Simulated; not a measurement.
The same path of CH$_{4}$BF (7 atoms, charge 0, multiplicity 1) was run twice with different band settings. Lost on the way: B1–H2, B1–C3. Made: H2–C3.

All numbers below come from RKS r2SCANh-D4/def2-SVP.

Relaxed end points:

```xyz
7
Properties=species:S:1:pos:R:3
B 0.265 -0.019 0.371
H -0.074 -0.293 1.501
C 1.750 0.025 -0.091
H 2.192 -0.978 0.033
H 1.885 0.346 -1.132
H 2.335 0.680 0.574
F -0.715 0.239 -0.486
```

```xyz
7
Properties=species:S:1:pos:R:3
B -1.552 -0.202 0.145
H 1.408 0.292 1.199
C 2.038 0.099 0.323
H 1.875 -0.927 -0.028
H 1.783 0.804 -0.477
H 3.091 0.226 0.598
F -1.004 -0.291 -0.990
```

Common settings: movable images 7; climbing image yes; optimiser quadratic models (default); start path through a guess of the saddle point; force threshold 0.03 eV/Å; iteration limit 60; end points relaxed.

| run | spring |
| --- | --- |
| 1 | 5.0 eV/Å² |
| 2 | 0.1 eV/Å² |

(1) What does each run give, and how far can it be trusted?

## Answers

(1) Run 1: converged after 17 iterations, highest image 4.494 eV above the first end. Neighbouring images differ by up to 2.8 eV, so the band resolves the path poorly. A vibrational analysis at the climbing image gives one clearly imaginary mode, 1511i cm⁻¹: a first-order saddle point.
Run 2: converged after 13 iterations, highest image 4.494 eV above the first end. Neighbouring images differ by up to 2.8 eV, so the band resolves the path poorly. Another band between the same ends (7 images) ends at a top of the same energy, where a vibrational analysis finds 1 clearly imaginary mode.
The orbitals stay closed-shell, which can raise the energy where a bond breaks towards radicals; this wasn't checked here.

Wall time of the runs: r2SCANh-D4/def2-SVP relaxation (2 runs, 7 atoms), 17 to 45 s each; r2SCANh-D4/def2-SVP vibrational analysis, 69 s; r2SCANh-D4/def2-SVP path search (2 runs, 7 atoms), 3.8 to 4.8 min each. They ran on one thread of Arm Neoverse V1. Launch command: `dft run input.yaml --threads 1 --pin off --max-ram 2048MiB --backend cpu --events-out ev --progress --plain --runs-dir out`. Each time covers all that its run computed. The hosts were shared, so the times are rough. The program was a development build.
